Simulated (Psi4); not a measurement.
**HBS (hydrogen boron sulfide): PBE/cc-pVTZ (ints tolerance 1e-12, sweep point 6)**

Aim: the vertical singlet–triplet gap of HBS (hydrogen boron sulfide) at PBE/cc-pVTZ (ints tolerance 1e-12, sweep point 6), from 2 runs. 

The results are computed with Psi4 1.11.

4 further runs of the same task are left out: 4 set aside as unsound or not needed.

**1. Starting point**

HBS has 3 atoms, charge 0, and is taken as a singlet. SMILES: `B=S`. The coordinates come from a GFN2-xTB relaxation.

Bond lengths: B1–S2 1.592 Å, B1–H3 1.144 Å. Angles: S2–B1–H3 179.9°.

**2. A single-point energy at PBE/cc-pVTZ (ints tolerance 1e-12, sweep point 6)**

calc.inp

```
memory 1600 mb

molecule {
  0 1
  B     -0.041030    -0.016100     0.142540
  S      0.395320     0.146510    -1.379660
  H     -0.354300    -0.130410     1.237110
  symmetry c1
}

set basis cc-pVTZ
set puream true
set scf_type direct
set dft_radial_points 99
set dft_spherical_points 590
set ints_tolerance 1e-12
set maxiter 60

energy_value = energy('pbe')
```

Started as:

```console
$ psi4 calc.inp calc.out -n 1
```

calc.out:

```text
[...]
  Running in c1 symmetry.
[...]
  Nuclear repulsion =   32.001458659151062
[...]
  Multiplicity = 1
[...]
  Nalpha       = 11
  Nbeta        = 11
[...]
    Number of basis functions: 78
[...]
   @DF-RKS iter   1:  -423.28300899434811   -1.73024e-01   6.90421e-03 ADIIS/DIIS
[...]
   @RKS iter  10:  -423.45813042393075   -7.24845e-09   1.60026e-07 DIIS
[...]
    Orbital Energies [Eh]
    ---------------------
    Doubly Occupied:
       1A    -88.081344     2A     -7.682741     3A     -6.559668
       4A     -5.701463     5A     -5.701463     6A     -5.701108
       7A     -0.667314     8A     -0.437501     9A     -0.343234
      10A     -0.272741    11A     -0.272741
[...]
  @RKS Final Energy:  -423.45813042393075
   => Energetics <=
    Nuclear Repulsion Energy =             32.0014586591510621
    One-Electron Energy =                -646.9099825936182242
    Two-Electron Energy =                 221.3008990723896545
    DFT Exchange-Correlation Energy =     -29.8505055618531863
    Empirical Dispersion Energy =           0.0000000000000000
    VV10 Nonlocal Energy =                  0.0000000000000000
    Total Energy =                       -423.4581304239307542
[...]
 Multipole Moments:
 ------------------------------------------------------------------------------------
     Multipole            Electronic (a.u.)      Nuclear  (a.u.)        Total (a.u.)
 ------------------------------------------------------------------------------------
 L = 1.  Multiply by 2.5417464519 to convert [e a0] to [Debye]
 Dipole X            :          0.5595139           -1.0368395           -0.4773255
 Dipole Y            :          0.0560407           -0.1057839           -0.0497432
 Dipole Z            :         -0.0000000            0.0000000           -0.0000000
 Magnitude           :                                                    0.4799105
[...]
```

Wall time 8.4 s (1 thread of Intel Xeon 6975P-C (Granite Rapids), shared host); peak memory 0.68 GiB.

**3. The triplet, same level**

input.in

```
memory 1.6 GB

molecule molecule1 {
  0 3
  B     -0.041030    -0.016100     0.142540
  S      0.395320     0.146510    -1.379660
  H     -0.354300    -0.130410     1.237110
  units angstrom
  symmetry c1
}

set basis cc-pVTZ
set reference uks
set puream true
set scf_type direct
set dft_radial_points 99
set dft_spherical_points 590
set ints_tolerance 1e-12
set maxiter 150

energy('pbe')
```

Started as:

```console
$ psi4 -n 1 input.in input.out
```

input.out:

```text
[...]
  Running in c1 symmetry.
[...]
  Nuclear repulsion =   32.001458659151062
[...]
  Multiplicity = 3
[...]
  Nalpha       = 12
  Nbeta        = 10
[...]
    Number of basis functions: 78
[...]
   @DF-UKS iter   1:  -423.10229535453476    7.68952e-03   6.89442e-03 DIIS/ADIIS
[...]
   @UKS iter  11:  -423.28766909751107   -1.93073e-08   3.23245e-07 DIIS
[...]
   @S^2 Observed:                2.007982683E+00
[...]
    Orbital Energies [Eh]
    ---------------------
    Alpha Occupied:
       1A    -88.137053     2A     -7.736735     3A     -6.528315
       4A     -5.765065     5A     -5.752383     6A     -5.751427
       7A     -0.724708     8A     -0.430004     9A     -0.361035
      10A     -0.343893    11A     -0.306499    12A     -0.111746
    Alpha Virtual:
      13A     -0.080764    14A      0.024217    15A      0.094806
      16A      0.128984    17A      0.132484    18A      0.148164
      19A      0.149950    20A      0.223958    21A      0.226809
      22A      0.257352    23A      0.278513    24A      0.319669
      25A      0.320676    26A      0.340505    27A      0.421663
[...]
  @UKS Final Energy:  -423.28766909751107
   => Energetics <=
    Nuclear Repulsion Energy =             32.0014586591510621
    One-Electron Energy =                -646.0831918740775563
    Two-Electron Energy =                 220.6717396795273771
    DFT Exchange-Correlation Energy =     -29.8776755621119321
    Empirical Dispersion Energy =           0.0000000000000000
    VV10 Nonlocal Energy =                  0.0000000000000000
    Total Energy =                       -423.2876690975110705
[...]
 Multipole Moments:
 ------------------------------------------------------------------------------------
     Multipole            Electronic (a.u.)      Nuclear  (a.u.)        Total (a.u.)
 ------------------------------------------------------------------------------------
 L = 1.  Multiply by 2.5417464519 to convert [e a0] to [Debye]
 Dipole X            :          1.2747014           -1.0368395            0.2378619
 Dipole Y            :          0.1317055           -0.1057839            0.0259216
 Dipole Z            :         -0.0000000            0.0000000           -0.0000000
 Magnitude           :                                                    0.2392701
[...]
```

Run time: 13 s. Hardware: 1 thread of Intel Xeon 6975P-C (Granite Rapids), shared host; peak memory 0.69 GiB.

**4. Summary of results**

Level: PBE/cc-pVTZ (ints tolerance 1e-12, sweep point 6).

```
                                        quantity          value
                           singlet: total energy  -423.45813 Eh
                          singlet: dipole moment         1.22 D
                            singlet: HOMO energy       -7.42 eV
                            singlet: LUMO energy       -2.07 eV
                          singlet: HOMO–LUMO gap        5.35 eV
                           triplet: total energy  -423.28767 Eh
                          triplet: dipole moment         0.61 D
     triplet: HOMO energy (highest over α and β)       -3.04 eV
                                   triplet: ⟨S²⟩          2.008
vertical energy of the triplet above the singlet       4.638 eV
```

What this shows: At this shape the triplet lies 4.64 eV (107 kcal/mol) above the singlet.
